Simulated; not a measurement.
Born–Oppenheimer molecular dynamics of BH₆P (8 atoms, charge 0, multiplicity 1). It starts at the highest image of a converged band. Of that band: The profile has 3 maxima (images 2, 5, 7) with wells between them (images 4, 6): this band takes more than one step, which may be the mechanism or a detour left from its start path. A vibrational analysis at the climbing image gives one clearly imaginary mode, 649i cm⁻¹: a first-order saddle point.

Theory: RKS r2SCAN-D4/def2-SVP.

```json
{"ensemble": "NVE (velocity Verlet)", "time step": "0.5 fs", "steps asked": "200", "starting velocities drawn for": "100 K", "seed": "11410"}
```

First frame:

```xyz
8
Properties=species:S:1:pos:R:3
B -0.043 -0.286 0.179
H 0.100 0.478 1.173
H 0.902 -0.166 -0.551
H -1.205 -0.189 -0.127
P -0.088 -2.357 0.871
H -0.243 -2.621 -0.518
H 1.324 -2.577 0.838
H 0.150 -0.703 1.377
```

Task: What does the run give?

Result: All steps were run.

| Property | Result |
| --- | --- |
| steps done | 200 |
| time covered | 100 fs |
| mean temperature over the second half | 249 K |
| spread of the potential energy over the second half | 3.6 meV per atom |
| mean potential energy of the second half above the start | -14.4 meV per atom |

The conserved energy stayed within 0.028 meV per atom of its start (net change 0.0025 meV per atom), so the integration is sound. The kinetic energy rose, since the run started high on the potential surface and went downhill. It ends in pieces (BH3 + H3P), so much of that is their flight and rotation, not heat. A run of 0.1 ps of so small a system gives no equilibrium averages. The orbitals stay closed-shell, which can raise the energy where a bond breaks towards radicals; this wasn't checked here.

Task: What happens to the structure?

Result: Between its relaxed ends the band would form B1–P5, H2–H8 and break B1–H2, P5–H8. These pairs go: B1–P5 2.18 → 3.51 Å, H2–H8 1.20 → 2.42 Å, B1–H2 1.26 → 1.21 Å, P5–H8 1.75 → 1.42 Å. In the last frame they stand as before the step (other bonds may differ from the relaxed reactants and products). Also parted: B1–H8 1.28 → 2.13 Å. It ends as BH3 + H3P. Pairs count as bonded within 1.25 times the sum of covalent radii (0.12 Å more for H–H). The details hang on the random start.

Task: How do temperature and energy run in time?

Result: 
```
time (fs)  T (K)  potential energy less start (eV)  conserved less start (meV/atom)
        0    100                             0.000                             0.00
        3     67                             0.026                             0.02
        6     28                             0.056                             0.02
        9     27                             0.057                             0.02
       12     74                             0.020                             0.01
       15    101                            -0.001                             0.01
       18     84                             0.012                             0.02
       21     78                             0.017                             0.02
       24    117                            -0.013                             0.01
       27    162                            -0.048                             0.01
       30    177                            -0.060                             0.01
       33    190                            -0.070                             0.02
       36    214                            -0.088                             0.01
       39    226                            -0.097                             0.02
       42    286                            -0.144                             0.00
       45    319                            -0.170                             0.00
       48    284                            -0.143                             0.02
       51    270                            -0.132                             0.02
       54    278                            -0.138                             0.01
       57    276                            -0.136                             0.02
       60    313                            -0.165                            -0.01
       63    287                            -0.145                             0.01
       66    248                            -0.114                             0.03
       69    269                            -0.131                             0.00
       72    260                            -0.124                             0.02
       75    292                            -0.149                            -0.01
       78    265                            -0.128                             0.01
       81    212                            -0.087                             0.03
       84    219                            -0.093                             0.00
       87    209                            -0.084                             0.02
       90    238                            -0.107                             0.00
       93    226                            -0.098                             0.00
       96    178                            -0.060                             0.03
       99    188                            -0.068                             0.00
```

Time of the run: 3.4 min on 2 threads of Intel(R) Xeon(R) Platinum 8259CL CPU @ 2.50GHz (Skylake/Cascade Lake), on a shared host, peak memory 0.14 GiB.
